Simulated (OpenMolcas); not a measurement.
How methods differ on C2H3F2 (SMILES [CH2]C(F)F)

The species is C2H3F2 (7 atoms), meant as a doublet with charge 0. As SMILES, `[CH2]C(F)F`. The coordinates come from a PBE0-D4/def2-TZVP relaxation. This is one conformer, not always the lowest.

```xyz
7

C    -0.4680    0.7431   -0.0251
C     0.3488   -0.4831   -0.0095
F     0.4999   -0.9444    1.2628
F    -0.2458   -1.4664   -0.7389
H    -1.0574    0.9780   -0.8997
H    -0.3760    1.4517    0.7854
H     1.3597   -0.3469   -0.4209
```

Each level gives the energy change with the C2–F4 bond stretched from 1.361 to 2.042 Å (eV). The values are calculated.

| level | kind | program | value (eV) | CPU time (all runs) |
| --- | --- | --- | --- | --- |
| UHF/def2-SVPD | Hartree–Fock | OpenMolcas | 2.91 | 48 s |
| U-revPBE/def2-SVPD | GGA | OpenMolcas | 1.93 | 2.7 min |
| UPBE/def2-SVPD | GGA | OpenMolcas | 2.05 | 2.7 min |
| UTPSS/def2-SVPD | meta-GGA | OpenMolcas | 2.09 | 4.4 min |
| UB3LYP/def2-SVPD | global hybrid | OpenMolcas | 2.33 | 2.7 min |
| UBHLYP/def2-SVPD | global hybrid | OpenMolcas | 2.86 | 2.7 min |
| UM06-2X/def2-SVPD | hybrid meta-GGA | OpenMolcas | 2.86 | 3.9 min |
| UPBE0/def2-SVPD | global hybrid | OpenMolcas | 2.59 | 2.7 min |

The first shape isn't each level's own minimum. The values span 1.93 to 2.91 eV. Spin contamination of the reference (⟨S²⟩ at least 0.1 too high) touches UHF/def2-SVPD, UBHLYP/def2-SVPD. CPU times are rough (shared hosts, several kinds of processor): they show what a rung costs within a factor of a few.

Hardware for the timed run behind this: one thread of Arm Neoverse V1. The machine was shared with other jobs.
